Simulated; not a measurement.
Reaction: C3H9N (propan-2-amine, SMILES CC(C)N) → CH3 (SMILES [CH3], doublet) + C2H6N (SMILES C[CH]N, doublet) (the C-C bond breaks)
Each species at its own B3LYP-D3(BJ)/def2-TZVP minimum, one conformer.

Wanted: bond dissociation energy (0 K, harmonic B3LYP-D3(BJ) zero-point energies), in kcal/mol. Open shells are spin-unrestricted; no spin-orbit coupling. CBS(X,Y): correlation extrapolated as X^-3, Hartree-Fock from the larger set. A bracket is a step between two methods taken in the basis named. Functionals run without relativity, which enters their misses. Double hybrids freeze cores in their MP2 part. '+ core + X2C': CCSD(T) terms for core correlation (cc-pwCVTZ) and scalar relativity (cc-pVTZ-DK).

CCSD(T)/CBS(cc-pVTZ,cc-pVQZ) + [CCSDT(Q) - CCSD(T)]/cc-pVDZ + core + X2C gives 81.9 kcal/mol.

Question: How far off this value is PBE/def2-TZVPD, in which direction, and which of these levels come nearer: r2SCAN/def2-TZVPD, PBE0/def2-TZVPD, B2PLYP/def2-TZVPD, CCSD(T)/CBS(cc-pVTZ,cc-pVQZ) + core + X2C?

Answer: PBE gives 75.4 kcal/mol, 6.5 kcal/mol below it. Differences of the others: r2SCAN/def2-TZVPD -10.6; PBE0/def2-TZVPD -6.3; B2PLYP/def2-TZVPD -6.1; CCSD(T)/CBS(cc-pVTZ,cc-pVQZ) + core + X2C 0.1 kcal/mol. Nearer than PBE: PBE0/def2-TZVPD, B2PLYP/def2-TZVPD, CCSD(T)/CBS(cc-pVTZ,cc-pVQZ) + core + X2C.
